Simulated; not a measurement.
Born–Oppenheimer molecular dynamics of BFH3Si (6 atoms, charge 0, multiplicity 2). It starts at the highest image of a converged band, a first-order saddle point between two minima.

Method: UKS LDA/def2-SVP.

```json
{
 "ensemble": "NVE (velocity Verlet)",
 "time step": "0.5 fs",
 "steps asked": "200",
 "starting velocities drawn for": "300 K",
 "seed": "8418"
}
```

First frame:

```xyz
6
Properties=species:S:1:pos:R:3
F 0.116 -2.302 0.233
B 0.288 -1.034 0.539
Si -0.415 0.642 0.070
H -1.339 1.122 -1.040
H 0.975 -0.215 -0.431
H 0.375 1.787 0.628
```

(1) What does the run give?

(2) What happens to the structure?

(3) How do temperature and energy run in time?

Answers

(1) All steps were run.

```json
{"steps done": "200", "time covered": "100 fs", "mean temperature over the second half": "455 K", "spread of the potential energy over the second half": "9.3 meV per atom", "mean potential energy of the second half above the start": "-13.3 meV per atom"}
```

The conserved energy stayed within 0.085 meV per atom of its start (net change 0.045 meV per atom), so the integration is sound. The kinetic energy rose, since the run started high on the potential surface and went downhill. A run of 0.1 ps of so small a system gives no equilibrium averages.

(2) Between its relaxed ends the band would form B2–H5 and break Si3–H5. These pairs go: B2–H5 1.44 → 3.04 Å, Si3–H5 1.71 → 1.50 Å. In the last frame they stand as before the step (other bonds may differ from the relaxed reactants and products). It ends as one piece, BFH3Si. Pairs count as bonded within 1.25 times the sum of covalent radii (0.12 Å more for H–H). Another seed would give other details.

(3) 
| time (fs) | T (K) | potential energy less start (eV) | conserved less start (meV/atom) |
| --- | --- | --- | --- |
| 0 | 300 | 0.000 | 0.00 |
| 8 | 213 | 0.045 | 0.02 |
| 16 | 205 | 0.049 | 0.02 |
| 24 | 359 | -0.030 | 0.03 |
| 32 | 563 | -0.136 | 0.02 |
| 40 | 660 | -0.186 | 0.06 |
| 48 | 827 | -0.272 | 0.01 |
| 56 | 501 | -0.104 | 0.05 |
| 64 | 501 | -0.104 | 0.03 |
| 72 | 554 | -0.131 | 0.02 |
| 80 | 271 | 0.015 | 0.05 |
| 88 | 355 | -0.028 | 0.05 |
| 96 | 447 | -0.075 | 0.05 |

The run took 5.7 min on 1 thread of AMD EPYC (Zen 3), with other jobs on the host, peak memory 0.11 GiB.
